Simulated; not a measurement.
System: DABCO, C₆H₁₂N₂, charge 0, multiplicity 1. 
Coordinates optimised at B3LYP-D3(BJ)/def2-TZVP:
SMILES: C1N2CCN(CC2)C1
```xyz
20

C      0.6315     0.5526     1.3442
C      0.2206     1.5535     0.2212
N     -0.3373     0.8217    -0.9219
C     -1.5102     0.0611    -0.4757
C     -1.0994    -0.9398     0.6473
N      0.3373    -0.8217     0.9219
C      1.0842    -1.1141    -0.3069
C      0.6733    -0.1132    -1.4299
H      0.0879     0.7483     2.2708
H      1.6984     0.6197     1.5671
H      1.0776     2.1322    -0.1299
H     -0.5329     2.2608     0.5739
H     -2.2620     0.7699    -0.1223
H     -1.9281    -0.4593    -1.3401
H     -1.6412    -0.7425     1.5746
H     -1.3073    -1.9718     0.3569
H      2.1506    -1.0452    -0.0823
H      0.8740    -2.1459    -0.5963
H      0.2532    -0.6334    -2.2932
H      1.5298     0.4672    -1.7793
```
Charge 0, spin multiplicity 1.


Quantity: enthalpy of formation at 298 K (from the atomisation energy, B3LYP-D3(BJ)/def2-TZVP harmonic zero-point and thermal terms from the program, and the atoms' enthalpies of formation in the G2/97 table; no spin-orbit terms, and no core term in the frozen-core levels), in eV. Correlated levels leave the core frozen unless marked. UHF or UKS for open shells. Spin-orbit coupling is left out. Non-relativistic. The coupled-cluster limit lacks core correlation, which all-electron functionals hold. CBS(X,Y): correlation extrapolated as X^-3; Hartree-Fock from the larger set. The bracket is a focal-point correction in the basis named.

```tsv
level	program	enthalpy of formation at 298 K (eV)	minus last row
revPBE-D4/def2-TZVPD	unnamed code + dftd4	0.63	-0.53
revPBE/def2-TZVPD	unnamed code	2.56	1.40
r2SCAN-D4/def2-TZVPD	unnamed code + dftd4	1.12	-0.04
B97M-V/def2-TZVPD	unnamed code	1.28	0.12
B3LYP/def2-TZVPD	unnamed code	1.94	0.78
PBE0-D3(BJ)/def2-TZVP	unnamed code + dftd3	0.16	-1.00
wB97M-V/def2-TZVPD	unnamed code	0.80	-0.36
B2GP-PLYP-D3(BJ)/def2-TZVPD	unnamed code + dftd3	2.12	0.96
B2GP-PLYP-D4/def2-TZVPD	unnamed code + dftd4	2.18	1.02
MP2/aug-cc-pVDZ	unnamed code	5.32	4.16
RI-MP2/aug-cc-pVTZ	unnamed code	1.57	0.41
RI-MP2/cc-pVTZ	unnamed code	2.07	0.91
CCSD/6-31G*	unnamed code	9.35	8.19
CCSD(T)/6-31G*	unnamed code	8.44	7.28
RI-MP2/CBS(aug-cc-pVTZ,aug-cc-pVQZ)+[CCSD(T)-MP2]/aug-cc-pVTZ	unnamed code	1.16	0.00
```
